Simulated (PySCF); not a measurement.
Telling isomers of C4H8O2 apart by NMR

Rapidly exchanging positions averaged, isolated molecule, non-relativistic Hamiltonian, single conformer. PBE0/pcSseg-1 with gauge-including orbitals; geometry from PBE0-D3(BJ)/def2-SVP; B3LYP/pcJ-1 coupling constants (spin–dipole term left out of most H,H and C,H couplings); PySCF 2.14.0 with density-fitted response routines.

δ = σ(ref) − σ, references computed at the same level: ¹H, ¹³C against TMS. Multiplet labels drop J under 1 Hz and among equivalent protons, and merge close values. Unscaled 3J(H,H) run several per cent high. Acid and N–H amide carbonyl carbons lie up to 10 ppm further downfield in solution (hydrogen bonding). Shifts are as computed. Against solution values, carbons near 30 ppm lie about +2 ppm off and those near 130 ppm about +4 ppm. Of 246 compounds with measured shifts, 49 miss one by over three times the rms of a fit or turn the order of signals round; such compounds aren't used in these exercises. OH and NH positions are gas-phase values without hydrogen bonding to other molecules.

(1) Tabulate the signals of `CCC(=O)OC`, `CC(C)C(=O)O` and their relative energies.

(2) What is the quickest way to tell CCC(=O)OC from CC(C)C(=O)O?

Answers

(1) 
```json
{"SMILES": "CCC(=O)OC", "carbon types": "1×C 1×CH2 2×CH3", "δC": "178.9, 51.7, 28.3, 9.6", "δH": "3.60 (s, 3H), 2.17 (q, 2H), 1.04 (t, 3H)", "E rel. (kcal/mol)": "9.3"}
{"SMILES": "CC(C)C(=O)O", "carbon types": "1×C 1×CH 2×CH3", "δC": "180.0, 34.0, 20.0", "δH": "5.59 (br s, 1H), 2.26 (sept, 1H), 1.18 (d, 6H)", "E rel. (kcal/mol)": "0.0"}
```

Energies are electronic energies at PBE0/pcSseg-1 on these geometries, without zero-point or thermal terms, each for the one conformer computed, which needn't be the lowest.

(2) Count the carbon signals: 4 against 3. The first has an sp3 CH2 α to a carbonyl at 28.3 ppm, the second an sp3 CH α to a carbonyl at 34.0 ppm. Their most deshielded carbons lie at 178.9 and 180.0 ppm. In the proton spectra the most deshielded non-exchanging signals are 3.60 (s, 3H) and 2.26 (sept, J = 8.0 Hz, 1H).

Wall time of the runs with 14 atoms in the input: PBE0/pcSseg-1 NMR shielding (2 runs), 9.5 to 11 s each; B3LYP/pcJ-1 indirect spin-spin coupling (2 runs), 20 to 23 s each. They ran on one thread (processor not recorded). The times give a sense of scale, and aren't a controlled comparison.
